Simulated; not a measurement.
The same path of H2O + H4Si (8 atoms, charge 0, multiplicity 1) was run twice with different band settings. Lost on the way: Si1–H2, O6–H8. Made: Si1–O6, H2–H8.

These are results of RKS PBE-D4/def2-SVP, not measurements.

Relaxed end points:

```xyz
8
Properties=species:S:1:pos:R:3
Si 0.355 0.042 -0.126
H 0.381 -0.090 1.372
H 1.787 0.001 -0.599
H -0.252 1.342 -0.552
H -0.353 -1.133 -0.740
O -2.480 0.055 0.897
H -2.558 -0.898 0.700
H -2.144 0.052 1.812
```

```xyz
8
Properties=species:S:1:pos:R:3
Si -0.245 -0.043 -0.788
H -1.027 0.343 3.398
H 1.063 -0.526 -0.210
H -0.158 1.424 -1.084
H -0.493 -0.803 -2.068
O -1.525 -0.210 0.299
H -1.719 -1.122 0.577
H -1.158 0.308 2.639
```

Common settings: movable images 5; climbing image yes; spring 5.0 eV/Å²; optimiser quadratic models (default); force threshold 0.03 eV/Å; iteration limit 60; end points relaxed.

| run | start path |
| --- | --- |
| 1 | through a guess of the saddle point |
| 2 | straight line |

(1) What does each run give, and how far can it be trusted?

## Answers

(1) Run 1: converged after 28 iterations, highest image 1.391 eV above the first end. Neighbouring images differ by up to 1.3 eV, so the band resolves the path poorly. A vibrational analysis at the climbing image gives one clearly imaginary mode, 1113i cm⁻¹: a first-order saddle point.
Run 2: converged after 21 iterations, highest image 1.391 eV above the first end. Neighbouring images differ by up to 1.3 eV, so the band resolves the path poorly. Another band between the same ends (5 images) ends at a top of the same energy, where a vibrational analysis finds 1 clearly imaginary mode.
The orbitals stay closed-shell, which can raise the energy where a bond breaks towards radicals; this wasn't checked here.

Wall times: PBE-D4/def2-SVP relaxation (2 runs, 8 atoms), 9.9 to 19 s each; PBE-D4/def2-SVP vibrational analysis, 32 s; PBE-D4/def2-SVP path search (2 runs, 8 atoms), 1.8 to 2.2 min each. They ran on one thread of Arm Neoverse V2. Launch command: `dft run input.yaml --threads 1 --pin off --max-ram 2048MiB --backend cpu --events-out ev --progress --plain --runs-dir out`. The times give a sense of scale, and aren't a controlled comparison. The hosts were shared, and the program was a development build.
